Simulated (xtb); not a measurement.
Species: HS, SMILES `[SH]` (charge 0, multiplicity 2).

Give a relaxed geometry from GFN2-xTB run with xtb.

The end point of this relaxation (a diatomic, so the bond length alone fixes the geometry).
Cartesian coordinates (Å) in one orientation:
```xyz
2

S      0.665     0.000     0.000
H     -0.665     0.000     0.000
```
